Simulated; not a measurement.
Born–Oppenheimer molecular dynamics of AlClH₃ (5 atoms, charge 0, multiplicity 2). It starts at the highest image of a converged band. Of that band: A vibrational analysis at the climbing image gives 2 clearly imaginary modes (468i, 354i cm⁻¹): a point of higher order, so a lower path passes nearby.

Computed with an electronic-structure code, UKS r2SCANh-D4/def2-SVP.

```json
{"ensemble": "NVE (velocity Verlet)", "time step": "0.5 fs", "steps asked": "200", "starting velocities drawn for": "100 K", "seed": "3675"}
```

First frame:

```xyz
5
Properties=species:S:1:pos:R:3
Al 0.000 -0.002 0.017
Cl 0.000 -0.003 2.581
H 1.384 0.001 -0.777
H -1.385 0.001 -0.778
H 0.001 0.002 4.027
```

**Question.** What does the run give?

**Answer.** All steps were run.

```
steps done                                               : 200
time covered                                             : 100 fs
mean temperature over the second half                    : 1601 K
spread of the potential energy over the second half      : 47.8 meV per atom
mean potential energy of the second half above the start : -116.4 meV per atom
```

The conserved energy stayed within 0.072 meV per atom of its start (net change 0.016 meV per atom), so the integration is sound. The kinetic energy rose, since the run started high on the potential surface and went downhill. It ends in pieces (AlClH2 + H), so much of that is their flight and rotation, not heat. A run of 0.1 ps of so small a system gives no equilibrium averages.

**Question.** What happens to the structure?

**Answer.** Between its relaxed ends the band would form Cl2–H5 and break Al1–Cl2. These pairs go: Cl2–H5 1.45 → 6.78 Å, Al1–Cl2 2.56 → 2.43 Å. In the last frame they stand as before the step (other bonds may differ from the relaxed reactants and products). It ends as AlClH2 + H. Pairs count as bonded within 1.25 times the sum of covalent radii (0.12 Å more for H–H). The details hang on the random start.

**Question.** How do temperature and energy run in time?

**Answer.** 
```json
{"time (fs)": "0", "T (K)": "100", "potential energy less start (eV)": "0.000", "conserved less start (meV/atom)": "0.00"}
{"time (fs)": "3", "T (K)": "65", "potential energy less start (eV)": "0.014", "conserved less start (meV/atom)": "0.02"}
{"time (fs)": "6", "T (K)": "59", "potential energy less start (eV)": "0.016", "conserved less start (meV/atom)": "0.02"}
{"time (fs)": "9", "T (K)": "70", "potential energy less start (eV)": "0.012", "conserved less start (meV/atom)": "0.00"}
{"time (fs)": "12", "T (K)": "31", "potential energy less start (eV)": "0.027", "conserved less start (meV/atom)": "0.02"}
{"time (fs)": "15", "T (K)": "42", "potential energy less start (eV)": "0.022", "conserved less start (meV/atom)": "0.02"}
{"time (fs)": "18", "T (K)": "71", "potential energy less start (eV)": "0.011", "conserved less start (meV/atom)": "0.00"}
{"time (fs)": "21", "T (K)": "61", "potential energy less start (eV)": "0.015", "conserved less start (meV/atom)": "0.03"}
{"time (fs)": "24", "T (K)": "127", "potential energy less start (eV)": "-0.010", "conserved less start (meV/atom)": "0.02"}
{"time (fs)": "27", "T (K)": "215", "potential energy less start (eV)": "-0.045", "conserved less start (meV/atom)": "0.01"}
{"time (fs)": "30", "T (K)": "317", "potential energy less start (eV)": "-0.084", "conserved less start (meV/atom)": "0.04"}
{"time (fs)": "33", "T (K)": "586", "potential energy less start (eV)": "-0.188", "conserved less start (meV/atom)": "0.03"}
{"time (fs)": "36", "T (K)": "982", "potential energy less start (eV)": "-0.342", "conserved less start (meV/atom)": "0.01"}
{"time (fs)": "39", "T (K)": "1449", "potential energy less start (eV)": "-0.523", "conserved less start (meV/atom)": "0.02"}
{"time (fs)": "42", "T (K)": "1982", "potential energy less start (eV)": "-0.730", "conserved less start (meV/atom)": "-0.02"}
{"time (fs)": "45", "T (K)": "2369", "potential energy less start (eV)": "-0.880", "conserved less start (meV/atom)": "-0.02"}
{"time (fs)": "48", "T (K)": "2571", "potential energy less start (eV)": "-0.958", "conserved less start (meV/atom)": "-0.03"}
{"time (fs)": "51", "T (K)": "2513", "potential energy less start (eV)": "-0.936", "conserved less start (meV/atom)": "-0.07"}
{"time (fs)": "54", "T (K)": "2034", "potential energy less start (eV)": "-0.750", "conserved less start (meV/atom)": "-0.04"}
{"time (fs)": "57", "T (K)": "1380", "potential energy less start (eV)": "-0.496", "conserved less start (meV/atom)": "0.02"}
{"time (fs)": "60", "T (K)": "947", "potential energy less start (eV)": "-0.328", "conserved less start (meV/atom)": "0.05"}
{"time (fs)": "63", "T (K)": "1000", "potential energy less start (eV)": "-0.349", "conserved less start (meV/atom)": "0.06"}
{"time (fs)": "66", "T (K)": "1564", "potential energy less start (eV)": "-0.568", "conserved less start (meV/atom)": "-0.01"}
{"time (fs)": "69", "T (K)": "2168", "potential energy less start (eV)": "-0.802", "conserved less start (meV/atom)": "-0.06"}
{"time (fs)": "72", "T (K)": "2467", "potential energy less start (eV)": "-0.918", "conserved less start (meV/atom)": "-0.03"}
{"time (fs)": "75", "T (K)": "2517", "potential energy less start (eV)": "-0.938", "conserved less start (meV/atom)": "-0.04"}
{"time (fs)": "78", "T (K)": "2295", "potential energy less start (eV)": "-0.851", "conserved less start (meV/atom)": "-0.01"}
{"time (fs)": "81", "T (K)": "1935", "potential energy less start (eV)": "-0.711", "conserved less start (meV/atom)": "0.01"}
{"time (fs)": "84", "T (K)": "1598", "potential energy less start (eV)": "-0.581", "conserved less start (meV/atom)": "0.00"}
{"time (fs)": "87", "T (K)": "1234", "potential energy less start (eV)": "-0.440", "conserved less start (meV/atom)": "0.02"}
{"time (fs)": "90", "T (K)": "963", "potential energy less start (eV)": "-0.334", "conserved less start (meV/atom)": "0.03"}
{"time (fs)": "93", "T (K)": "848", "potential energy less start (eV)": "-0.290", "conserved less start (meV/atom)": "0.01"}
{"time (fs)": "96", "T (K)": "813", "potential energy less start (eV)": "-0.276", "conserved less start (meV/atom)": "0.04"}
{"time (fs)": "99", "T (K)": "970", "potential energy less start (eV)": "-0.337", "conserved less start (meV/atom)": "0.03"}
```

Run time: 6.4 min on 1 thread of Intel(R) Xeon(R) Platinum 8488C (Sapphire Rapids), on a shared host, peak memory 0.17 GiB.
